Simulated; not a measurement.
Geometry (Å), basis 6-31G*:
```xyz
11

O     -0.12773    -0.12311     1.32424
C     -0.00560    -0.01303     0.05922
C      0.07681     1.30131    -0.59225
C      0.05130    -1.27018    -0.69033
H     -0.25718     2.12015     0.04404
H      0.28338    -2.11713    -0.04931
H     -0.47152     1.29429    -1.53586
H      1.13164     1.46418    -0.85506
H      0.74230    -1.18908    -1.53062
H     -0.94637    -1.42305    -1.12830
H     -0.19552     0.72691     1.80132
```

Output of a run of the program:

```
WARN dft: RAYON_NUM_THREADS=4 ignored (pool sized by the plan → 4); use --threads N
Functional definition: HF
integrals: 0.06 GiB planned
784 factors; integrals over basis functions are off by at most 1.2e-3 eV
mean field: 0.19 GiB planned
mean field evaluation 1: about -5228.4767 eV, gradient 4.2e1 eV
mean field evaluation 2: about -5228.4791 eV, gradient 4.2e1 eV
mean field evaluation 4: about -5232.3253 eV, gradient 4.3e0 eV
mean field evaluation 8: about -5232.3814 eV, gradient 5.2e-4 eV
mean field evaluation 16: about -5232.3795 eV, gradient 2.4e-1 eV
mean field -5232.38135346 eV, -192.2864681043 hartree, gradient 2.2e-6 eV, S^2 0.000000; 0 other end points of the search recorded, 0 dependent functions left out
4 core orbitals not correlated
reference -5232.38135346 eV, -192.2864681043 hartree; 12, 12 occupied and 58, 58 virtual orbitals, 784 factors
second order -14.98930671 eV of doubles, -0.00000000 eV of singles
coupled cluster: 0.21 GiB planned
cycle   1  -15.56244014 eV  change   -5.7e-1 eV  update   9.9e-2
cycle   2  -15.99673049 eV  change   -4.3e-1 eV  update   2.9e-2
cycle   3  -16.11696112 eV  change   -1.2e-1 eV  update   1.8e-2
cycle   4  -16.11589100 eV  change    1.1e-3 eV  update   5.1e-3
cycle   5  -16.11371717 eV  change    2.2e-3 eV  update   2.0e-3
cycle   6  -16.11359221 eV  change    1.2e-4 eV  update   6.3e-4
cycle   7  -16.11327702 eV  change    3.2e-4 eV  update   2.4e-4
cycle   8  -16.11332183 eV  change   -4.5e-5 eV  update   8.3e-5
cycle   9  -16.11336026 eV  change   -3.8e-5 eV  update   2.4e-5
cycle  10  -16.11335661 eV  change    3.6e-6 eV  update   7.0e-6
perturbative correction -0.45907870 eV, -0.0168708311 hartree
Total energy: -5248.95378877 eV, -192.8954938687 hartree
```

### Question
Write an input that produces this run.

### Answer
This is not unique; one that fits is 
Input:
```yaml
crystal:
  periodic: [false, false, false]
  atoms:
    - {symbol: O, position_ang: [-0.12772971, -0.12310551, 1.32424015]}
    - {symbol: C, position_ang: [-0.00559836, -0.01303083, 0.05921981]}
    - {symbol: C, position_ang: [0.07681222, 1.30130937, -0.59224654]}
    - {symbol: C, position_ang: [0.05130217, -1.27018044, -0.69032725]}
    - {symbol: H, position_ang: [-0.25717763, 2.12014548, 0.04404421]}
    - {symbol: H, position_ang: [0.28337974, -2.11713039, -0.04931489]}
    - {symbol: H, position_ang: [-0.47151742, 1.29428595, -1.53586417]}
    - {symbol: H, position_ang: [1.13164237, 1.46417555, -0.85506132]}
    - {symbol: H, position_ang: [0.74230290, -1.18907807, -1.53062019]}
    - {symbol: H, position_ang: [-0.94637008, -1.42304853, -1.12830401]}
    - {symbol: H, position_ang: [-0.19551848, 0.72690564, 1.80132319]}
basis:
  gaussian:
    orbitals: 6-31G*
total_charge: 1
magnetization: {spin_polarized: false}
correlation: {method: ccsd_t, electrons: outside_noble_gas}
```
